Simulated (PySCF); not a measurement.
Acid–base and redox partners of c1ccsc1. All species are isolated molecules in the gas phase. One relaxed conformer stands for each flexible species; it need not be the lowest. Strings in code marks are SMILES.

The S1–T1 gap (TDA) from two functionals at the same geometries (B3LYP-D3(BJ)/def2-TZVP), both in PySCF: PBE-D3(BJ)/def2-TZVP and TPSSh-D3(BJ)/def2-TZVP. Excitations are Tamm–Dancoff values on a coarser integration grid. The basis has no diffuse functions, so Rydberg states are missing or too high.

```json
[
 {"species": "neutral parent (`c1ccsc1`)", "PBE-D3(BJ)/def2-TZVP (eV)": "1.90"},
 {"species": "proton added at C1 (`C1=CS[CH+]C1` (not the most basic site))", "PBE-D3(BJ)/def2-TZVP (eV)": "1.61"},
 {"species": "proton added at C3 (`C1=CSC[CH+]1`)", "PBE-D3(BJ)/def2-TZVP (eV)": "2.24"},
 {"species": "proton added at S4 (`c1cc[sH+]c1` (not the most basic site))", "PBE-D3(BJ)/def2-TZVP (eV)": "1.51"}
]
```

What does TPSSh-D3(BJ)/def2-TZVP give for each?


- neutral parent (`c1ccsc1`): 2.15
- proton added at C1 (`C1=CS[CH+]C1` (not the most basic site)): 1.73
- proton added at C3 (`C1=CSC[CH+]1`): 2.30
- proton added at S4 (`c1cc[sH+]c1` (not the most basic site)): 1.76
Over these rows, drawn at random from the members with no instability flagged (it was tested for open shells, ions and some series alone), PBE minus TPSSh-D3(BJ): mean -0.17 eV, from -0.26 eV to -0.06 eV.
